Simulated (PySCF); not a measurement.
A species of formula C5H6O has this rotational fingerprint, computed with CAM-B3LYP/def2-SVPD in PySCF (dipole) on a GFN2-xTB geometry, gas phase:

- Rotational constants: A = 10360, B = 2312, C = 1890 MHz
- Dipole components: |μa| = 0.00 D, |μb| = 2.64 D, |μc| = 0.00 D
- Inertial defect: 0.00 u·Å²
- κ: -0.90

Question: Which structure is it? (One computed conformer of each.)
A. 2-cyclopenten-1-one (`O=C1C=CCC1`)
B. `[CH2:1]=[CH:2][C:3](=[O:4])[CH:5]=[CH2:6]` with C1–C2–C3–O4 0°, C2–C3–C5–C6 180°

Answer: B. It is C=CC(=O)C=C, a near-prolate asymmetric top, point group C2v. The candidates at the same level (rigid rotor, commonest isotopes):

| SMILES | A (MHz) | B (MHz) | C (MHz) | μa (D) | μb (D) | μc (D) | Δ (u·Å²) | point group | rotor |
| --- | --- | --- | --- | --- | --- | --- | --- | --- | --- |
| O=C1C=CCC1 | 7582 | 3616 | 2525 | 4.13 | 0.11 | 0.00 | -6.22 | Cs | asymmetric top |
| C=CC(=O)C=C | 10360 | 2312 | 1890 | 0.00 | 2.64 | 0.00 | 0.00 | C2v | near-prolate asymmetric top |

`O=C1C=CCC1` has B 56 % too high. In the right answer the symmetry axis of this C2v structure is b, so μa and μc vanish by symmetry. No structure here is proved a minimum.

Of two timed runs behind this (TDDFT CAM-B3LYP/def2-SVPD; inputs of 12 atoms), the shorter took 19 s of wall time and the longer 21 s, on one thread (processor not recorded).
